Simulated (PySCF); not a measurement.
**NO+ (nitrosonium) at CISD/STO-6G**

Aim: the vertical singlet–triplet gap of NO+ (nitrosonium) at CISD/STO-6G, from 2 runs. The job is set up through a Python script.

The results are computed with PySCF 2.14.0.

26 further runs of the same task are left out: 13 that didn't finish, 13 set aside as unsound or not needed.

**1. The molecule**

NO+ has 2 atoms, charge +1, and is taken as a singlet. SMILES: `N#[O+]`. The bond length is the measured one.

Bond lengths: N1–O2 1.063 Å.

**2. A single-point energy at CISD/STO-6G**

The input, calc.py:

```python
# nitrosyl
from pyscf import gto, ci

mol = gto.Mole()
mol.atom = '''
N      0.000000     0.000000     0.000000
O      0.000000     0.000000     2.009195
'''
mol.verbose = 3
mol.max_memory = 1860
mol.unit = 'bohr'
mol.charge = 1
mol.basis = 'sto-6g'
mol.build()

myscf = mol.RHF()
myscf.conv_tol = 1e-10
myscf.kernel()
if not myscf.converged:
    myscf = myscf.newton().run(myscf.mo_coeff, myscf.mo_occ)

cisd = ci.CISD(myscf, frozen=2)
cisd.kernel()
e_final = cisd.e_tot
print('E(%s) = %.9f' % ('CISD', e_final))
```

The run is started by

```sh
$ OMP_NUM_THREADS=1 python calc.py
```

The program printed:

```text
converged SCF energy = -128.407719688516
E(RCISD) = -128.5646387473603  E_corr = -0.1569190588442169
E(CISD) = -128.564638747
```

It took 0.87 s on 1 thread of Arm Neoverse V1, shared host; peak memory 0.12 GiB.

**3. The triplet, same level**

The input, calc.py:

```python
from pyscf import gto, ci

mol = gto.M(
    atom=[
    ('N', (0.000000, 0.000000, 0.000000)),
    ('O', (0.000000, 0.000000, 1.063220)),
],
    charge=1,
    spin=2,
    basis='sto-6g',
    verbose=3,
    max_memory=1860,
)

mf = mol.UHF()
mf.conv_tol = 1e-10
mf.kernel()
if not mf.converged:
    mf = mf.newton().run(mf.mo_coeff, mf.mo_occ)

cisd = ci.CISD(mf, frozen=2)
cisd.kernel()
e_final = cisd.e_tot
print('E(%s) = %.9f' % ('CISD', e_final))
```

The run is started by

```sh
$ OMP_NUM_THREADS=1 python calc.py
```

The program printed:

```text
WARN: HOMO 0.0733012533303682 >= LUMO -0.440703736159126

converged SCF energy = -128.183601412168  <S^2> = 2.2203887  2S+1 = 3.143494
E(UCISD) = -128.3002594182944  E_corr = -0.1166580061264746
E(CISD) = -128.300259418
```

Run time: 0.97 s. Hardware: 1 thread of Arm Neoverse V1, shared host; peak memory 0.12 GiB.

**4. Summary of results**

At CISD/STO-6G, 2 core orbitals frozen:

```
                                                           quantity          value
                                              singlet: total energy  -128.56464 Eh
                       singlet: HOMO energy (Hartree–Fock orbitals)      -30.71 eV
                       singlet: LUMO energy (Hartree–Fock orbitals)       -8.29 eV
                     singlet: HOMO–LUMO gap (Hartree–Fock orbitals)       22.42 eV
               singlet: correlation energy (2 core orbitals frozen)     -156.9 mEh
                                              triplet: total energy  -128.30026 Eh
triplet: HOMO energy (Hartree–Fock orbitals) (highest over α and β)      -23.62 eV
 triplet: LUMO energy (Hartree–Fock orbitals) (lowest over α and β)      -13.39 eV
               triplet: correlation energy (2 core orbitals frozen)     -116.7 mEh
                         triplet: ⟨S²⟩ of the reference determinant          2.220
                   vertical energy of the triplet above the singlet       7.194 eV
```

What this shows: At this shape the triplet lies 7.19 eV (166 kcal/mol) above the singlet. In a minimal basis such a difference can be off by several eV, whatever the method. ⟨S²⟩ (triplet) is 2.22 where a pure triplet has 2.00: the reference is spin-contaminated.
